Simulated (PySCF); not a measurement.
Screening by computed properties: pick the candidate that meets the target.

Species are written as SMILES; each is one conformer at its optimised geometry, gas phase (atoms past krypton carry core potentials, spin–orbit coupling is left out). Electronic properties by PySCF.

The conformers computed, where there is a choice (atom-mapped SMILES and torsion angles):
- `[CH3:1][N:2]([CH3:3])[C:4](=[O:5])[CH:6]=[O:7]`: C1–N2–C4–O5 0°, N2–C4–C6–O7 -2°

The conformers of `[CH3][GeH]1[CH2]C=C[CH2]1` aren't listed.

**Question.** Wanted: HOMO–LUMO gap between 4.6 eV and 6 eV (PBE0/def2-SVPD) and lowest triplet excitation (Tamm–Dancoff) below 3 eV (TDA PBE0/def2-SVPD), at PBE0-D3(BJ)/def2-SVP geometries. Which candidate meets both?
A. `CN(C)C(=O)C=O`
B. `C1=CC(=O)C=CC1=O`
C. `Bc1ccoc1`
D. `[GeH]1([CH3])[CH2]C=C[CH2]1`
E. `CC(C)=[O]->[In]([CH3])([CH3])[CH3]`
F. `C#C[Si](C)(C)C#C`
G. `C#[C][Ge]([CH3])([CH3])[CH3]`

**Answer.** A. Computed values:
```csv
species,HOMO–LUMO gap,lowest triplet excitation (Tamm–Dancoff)
C1=CC(=O)C=CC1=O,4.27 eV,2.07 eV
CC(C)=[O]->[In]([CH3])([CH3])[CH3],4.97 eV,3.93 eV
CN(C)C(=O)C=O,5.26 eV,2.70 eV
Bc1ccoc1,5.46 eV,3.37 eV
[GeH]1([CH3])[CH2]C=C[CH2]1,7.50 eV,4.25 eV
C#C[Si](C)(C)C#C,7.68 eV,4.81 eV
C#[C][Ge]([CH3])([CH3])[CH3],8.18 eV,4.97 eV
```

**Question.** Wanted: electronic spatial extent ⟨r²⟩ about the centre of nuclear charge above 800 bohr² (PBE0/def2-SVPD) and lowest singlet excitation above 6.1 eV (TDDFT PBE0/def2-SVPD), at PBE0-D3(BJ)/def2-SVP geometries. Which candidate meets both?
A. `C#[C][Ge]([CH3])([CH3])[CH3]`
B. `Bc1ccoc1`
C. `O=C1C=CC(=O)C=C1`
D. `CN(C)C(=O)C=O`
E. `C([Si](C#C)(C)C)#C`

**Answer.** A. Computed values:
| species | electronic spatial extent ⟨r²⟩ about the centre of nuclear charge | lowest singlet excitation |
| --- | --- | --- |
| Bc1ccoc1 | 484 bohr² | 4.65 eV |
| CN(C)C(=O)C=O | 777 bohr² | 3.27 eV |
| O=C1C=CC(=O)C=C1 | 869 bohr² | 2.56 eV |
| C#[C][Ge]([CH3])([CH3])[CH3] | 901 bohr² | 6.21 eV |
| C([Si](C#C)(C)C)#C | 1032 bohr² | 5.97 eV |

**Question.** Wanted: vertical ionisation energy above 9.8 eV (ΔSCF PBE0/def2-SVPD) and static isotropic polarisability below 50 au (PBE0/def2-SVPD), at PBE0-D3(BJ)/def2-SVP geometries. Which candidate meets both?
A. `[CH3][GeH]1[CH2]C=C[CH2]1`
B. `C#[C][Ge]([CH3])([CH3])[CH3]`
C. `BC1=COC=C1`
D. `[C-]#[N+]C=C`
E. `O=C1C=CC(=O)C=C1`

**Answer.** D. Computed values:
```
                     species  vertical ionisation energy  static isotropic polarisability
   [CH3][GeH]1[CH2]C=C[CH2]1                     8.93 eV                          87.2 au
                  BC1=COC=C1                     9.21 eV                          63.5 au
C#[C][Ge]([CH3])([CH3])[CH3]                     9.62 eV                          89.1 au
            O=C1C=CC(=O)C=C1                    10.03 eV                          75.9 au
                [C-]#[N+]C=C                    10.52 eV                          43.4 au
```

**Question.** Wanted: HOMO energy below -8 eV (PBE0/def2-SVPD) and dipole moment above 1 D (PBE0/def2-SVPD), at PBE0-D3(BJ)/def2-SVP geometries. Which candidate meets both?
A. `O=C1C=CC(=O)C=C1`
B. `Bc1ccoc1`
C. `C#C[Si](C)(C)C#C`
D. `[C-]#[N+]C=C`
E. `C#[C][Ge]([CH3])([CH3])[CH3]`
F. `CN(C)C(=O)C=O`

**Answer.** D. Computed values:
```csv
species,HOMO energy,dipole moment
[C-]#[N+]C=C,-8.22 eV,3.53 D
O=C1C=CC(=O)C=C1,-8.05 eV,0.00 D
C#C[Si](C)(C)C#C,-7.92 eV,0.43 D
C#[C][Ge]([CH3])([CH3])[CH3],-7.74 eV,0.72 D
CN(C)C(=O)C=O,-7.52 eV,2.85 D
Bc1ccoc1,-7.18 eV,1.25 D
```

Cost: 8 timed runs behind this (TDDFT PBE0/def2-SVPD; inputs of 7 to 23 atoms) took 18 s to 5 min of wall time each (median 94 s), on one thread of various AMD EPYC, Arm Neoverse and Intel Xeon processors (where recorded). Some hosts were shared with other jobs, which can slow a run.
